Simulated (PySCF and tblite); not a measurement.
Values are calculated unless marked as measured or tabulated.
C₃H₄FN, numbered as in [N:1]#[C:2][CH2:3][CH2:4][F:5].

Geometries PBE0-D3(BJ)/def2-SVP; weights from PBE0-D3(BJ)/pcSseg-1 energies and GFN2-xTB thermal corrections, with symmetry numbers and mirror pairs. Conformers within 3 kcal/mol (GFN2-xTB free energy) were kept, 3 at most. Codes: tblite and PySCF.

Rotational constants are equilibrium values for the commonest isotopes; dipoles come from the energy level named.

Torsions listed: C2–C3–C4–F5. Of a mirror pair one member is shown.

```json
{"conformer": "1", "shape": "180°", "symmetry": "Cs"}
{"conformer": "2", "shape": "63°", "symmetry": "C1 (pair)"}
```

Task: Give the rotational constants and dipole components, as needed to look for these species in a jet-cooled rotational spectrum.

Result: 
| conformer | A (MHz) | B (MHz) | C (MHz) | abs μa (D) | abs μb (D) | abs μc (D) | κ | Ic−Ia−Ib (u Å²) |
| --- | --- | --- | --- | --- | --- | --- | --- | --- |
| 1 | 27865 | 2283 | 2168 | 2.05 | 0.60 | 0.00 | -0.99 | -6.4 |
| 2 | 11718 | 3191 | 2710 | 2.71 | 3.71 | 0.17 | -0.89 | -15.0 |

Task: Which type of transition is strongest for conformer 1?

Result: a-type, since that component is clearly the largest; the top is near-prolate.

Cost: the run behind this (9 atoms in its input) needed 71 s (wall time) on one thread of Arm Neoverse V2. The host was shared, so the time is rough.
